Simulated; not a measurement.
For B4C (R-3m, No. 166; a hypothetical ordered cell of B12 icosahedra and C–C–C chains, whereas real boron carbide has mostly C–B–C chains and carbon in the icosahedra), PBEsol (plane waves, PAW) gives:

```
Quantity                              Value
----------------------------------  -------
high-frequency dielectric constant     8.38
polycrystal shear modulus           172 GPa
```

Q: What does r²SCAN (PAW) give for the same quantities?

A: 
- high-frequency dielectric constant: 7.84 (decreases by 6.4 %)
- Voigt–Reuss–Hill shear modulus: 189 GPa (grows by 9.9 %)

Changes are worked out from the printed values.

Unless a cell is named, each level is at its own relaxed cell (PBEsol 7.32, r²SCAN 7.37 Å³/atom).

Caveats: the relaxation kept the start's symmetry, but the cell is mechanically stable and has no imaginary phonons at Γ under either functional. The program's density-functional and Hartree–Fock values are scalar-relativistic unless marked +SOC, with PAW data made under PBE.
